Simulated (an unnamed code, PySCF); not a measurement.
Species: AlH, net charge 0, triplet state. This is an excited triplet: at this geometry the singlet lies 1.87 eV lower at CCSD(T)/CBS(aug-cc-pV(T+d)Z,aug-cc-pV(Q+d)Z). 
Geometry from a B3LYP-D3(BJ)/def2-TZVP (unnamed code) optimisation:
SMILES: [AlH]
```xyz
2

Al     0.0000     0.0000    -0.1147
H      0.0000     0.0000     1.4914
```
Charge 0, spin multiplicity 3.

Total electronic energies in hartree. Valence correlation only, unless marked. Open shells are spin-unrestricted. Spin-orbit coupling is left out. Non-relativistic. CBS marks a two-point X^-3 extrapolation of the correlation energy; Hartree-Fock from the larger set (for Q and 5 zeta extrapolated as (X+1)exp(-9√X)). The bracket is a focal-point correction in the basis named.

| level | program | energy (Eh) |
|---|---|---|
| HF/STO-3G | unnamed code | -239.39297 |
| HF/def2-TZVPPD | unnamed code | -242.41513 |
| RI-HF/def2-TZVPP | unnamed code | -242.41493 |
| RI-HF/def2-TZVPPD | unnamed code | -242.41513 |
| SVWN5/def2-TZVPD | unnamed code | -241.84701 |
| PBE-D3(BJ)/def2-TZVPD | unnamed code + dftd3 | -242.77584 |
| BP86-D4/def2-TZVPD | PySCF + dftd4 | -242.93637 |
| r2SCAN-D4/def2-TZVPD | unnamed code + dftd4 | -242.88695 |
| HSE06-D4/def2-TZVPD | unnamed code + dftd4 | -242.79285 |
| wB97M-V/def2-TZVPD | unnamed code | -242.88371 |
| MP2/cc-pVTZ | unnamed code | -242.46086 |
| MP2/cc-pV(Q+d)Z | unnamed code | -242.46628 |
| MP2/CBS(aug-cc-pV(T+d)Z,aug-cc-pV(Q+d)Z) | unnamed code | -242.4684 |
| RI-MP2/cc-pV(T+d)Z | unnamed code | -242.46136 |
| SCS-MP2/cc-pV(5+d)Z | unnamed code | -242.47135 |
| CCSD/6-31G | unnamed code | -242.41291 |
| CCSD/cc-pwCVTZ | unnamed code | -242.47615 |
| CCSD/def2-QZVPPD | unnamed code | -242.48033 |
| CCSD/CBS(aug-cc-pV(T+d)Z,aug-cc-pV(Q+d)Z) | unnamed code | -242.4812 |
| CCSD(T)/6-31G | unnamed code | -242.41321 |
| CCSDT/cc-pV(D+d)Z | unnamed code | -242.46300 |
| RI-MP2/CBS(def2-TZVPP,def2-QZVPP)+[CCSD(T)-MP2]/def2-TZVPP | unnamed code | -242.4847 |
| CCSD(T)/CBS(cc-pV(Q+d)Z,cc-pV(5+d)Z) | unnamed code | -242.4833 |

Totals of different functionals don't rank their quality; only differences between species are comparable.
